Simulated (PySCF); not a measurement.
Gas-phase reaction: 2 (CH₃)₃N + C₃O₂ = 2 NH₂OH + C₅H₆ (cyclopentadiene) + 2 C₂H₃ (vinyl)

Computed with PySCF and rigid-rotor harmonic-oscillator thermochemistry at 1 bar. † marks an energy on the PBE0/def2-TZVP geometry and frequencies; other levels use their own. 6-31G* has spherical d functions here. Open shells (unrestricted): C₂H₃ (vinyl) (multiplicity 2); the rest are closed-shell singlets. B3LYP is the form with VWN-RPA correlation. The harmonic model lacks anharmonicity and excited electronic states, which grow with temperature; levels with a mode under 35 cm⁻¹ are left out. Internal rotation in (CH₃)₃N, NH₂OH is treated as a harmonic vibration of one conformer, which makes the entropy rough. Soft modes under 120 cm⁻¹ make the harmonic entropy rough for C₃O₂.

| level | ΔE electronic, kJ | ΔH°(298 K), kJ | ΔS°(298 K), J/K | ΔG°(600 K), kJ |
|---|---|---|---|---|
| B3LYP/6-31G* | 939 | 902 | 372 | 678 |
| BLYP/def2-TZVP† | 829 | 798 | 356 | 584 |
| M06-2X/def2-TZVP† | 860 | 828 | 356 | 614 |
| PBE/def2-SVP | 940 | 906 | 371 | 682 |
| r2SCAN/def2-TZVP† | 860 | 828 | 356 | 614 |
| LDA/def2-TZVP† | 968 | 936 | 356 | 722 |
| ωB97X-V/def2-TZVP† | 855 | 824 | 356 | 610 |
ΔH° is lowest at BLYP/def2-TZVP† and highest at LDA/def2-TZVP†. No reference value is set beside these.
